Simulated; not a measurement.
# How the work function of the (100) face (one termination) of rock-salt ZrC moves with the method

No measured value is used here.

```json
[
 {"level (code)": "PBE", "value (eV)": "4.06"},
 {"level (code)": "PBEsol", "value (eV)": "(withheld)"},
 {"level (code)": "r²SCAN", "value (eV)": "4.05"}
]
```

Task: Complete the blanks.

Result: 
- PBEsol, value (eV): 4.14

Computed faces are unreconstructed. Each level is taken at its own relaxed cell. The program's density-functional and Hartree–Fock values are scalar-relativistic unless marked +SOC, with PAW data made under PBE.
